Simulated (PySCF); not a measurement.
**A survey of $^{17}$O NMR shifts**

How the numbers were obtained: GIAO PBE0/pcSseg-1 shieldings, structure optimised with GFN2-xTB, in PySCF 2.14.0 with density-fitted response routines (one averaged value for each set of equivalent atoms, no relativistic terms, one computed conformer, gas phase).

Shieldings were converted by a linear fit to measured shifts: $^{17}$O: δ = 266.70 − 0.911σ (rms 10.7 ppm, 155 shifts, 12.2 ppm with the 3 outliers that the fit left out vs liquid water, solution or neat liquid). A few per cent of atoms miss by over 2 rms, more outside the fitted compound classes.

Q: Give the $^{17}$O shifts of `COCOCF`.

A: 
```csv
compound,environment,δ (ppm)
[CH3:1][O:2][CH2:3][O:4][CH2:5][F:6],O4: ether oxygen,62.7
[CH3:1][O:2][CH2:3][O:4][CH2:5][F:6],O2: ether oxygen,2.2
```

Q: Match the shifts 637.1, 577.2, 255.6, 62.5 ppm to `C=C(C=O)[Si@H]([SiH3])CC`, `C=C=C=O`, `CC[C@]1([SiH3])C=CO[SiH2]1`, `O=c1cc1`.

A: 637.1: C=C=C=O (carbonyl oxygen); 577.2: C=C(C=O)[Si@H]([SiH3])CC (aldehyde oxygen); 255.6: O=c1cc1 (carbonyl oxygen); 62.5: CC[C@]1([SiH3])C=CO[SiH2]1 (oxygen bonded to C, Si, in a 5-membered ring).

Timing: 5 timed runs behind this (PBE0/pcSseg-1 NMR shielding; inputs of 6 to 20 atoms) took 3.4 s to 2.9 min of wall time each (median 14 s), on one thread of Arm Neoverse N1 or Intel Xeon at 2.5 GHz (where recorded). Some hosts were shared with other jobs, which can slow a run.
